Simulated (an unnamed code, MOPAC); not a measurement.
Molecule: SiF$_{4}$, charge 0, multiplicity 1. SMILES: F[Si](F)(F)F
Structure (B3LYP-D3(BJ)/def2-TZVP (unnamed code) minimum search):
```xyz
5

Si     0.0000     0.0000     0.0000
F      0.9027     0.9354     0.8757
F     -0.8806    -0.8997     0.9336
F     -0.9289     0.8739    -0.9111
F      0.9068    -0.9096    -0.8983
```
Charge 0, spin multiplicity 1.

Wanted: vertical ionisation energy to the doublet, in eV. Conventions: 6-31G* and kin with 6d, 5d where marked; no spin-orbit coupling; dispersion terms only where a functional's name holds one; non-relativistic; each state is the SCF solution reached for its charge and spin; UHF or UKS for open shells. First-principles rows: single points at B3LYP-D3(BJ) geometries (unnamed code). Semi-empirical rows: differences of heats of formation at the shared geometry for vertical values.

| species | coefficient | E at B3LYP/6-31G* (unnamed code), Eh | E at PBE/def2-TZVPD (unnamed code), Eh | heat of formation at PM3 (MOPAC), kcal/mol |
|---|---|---|---|---|
| charge 1, doublet | +1 | -688.55819 | -688.28200 | -66.34 |
| charge 0, singlet | -1 | -689.10808 | -688.81181 | -390.25 |

 1 Eh = 27.2114 eV and 1 eV = 23.0605 kcal/mol.

Question: Work the quantity out at each level.

Answer: 
- B3LYP/6-31G*: the sum of coefficient times E is 0.54989 Eh, or 14.963 eV. Result: 14.96 eV.
- PBE/def2-TZVPD: the sum of coefficient times E is 0.52981 Eh, or 14.417 eV. Result: 14.42 eV.
- PM3: the sum of coefficient times heat of formation is 323.91 kcal/mol, or 14.05 eV.
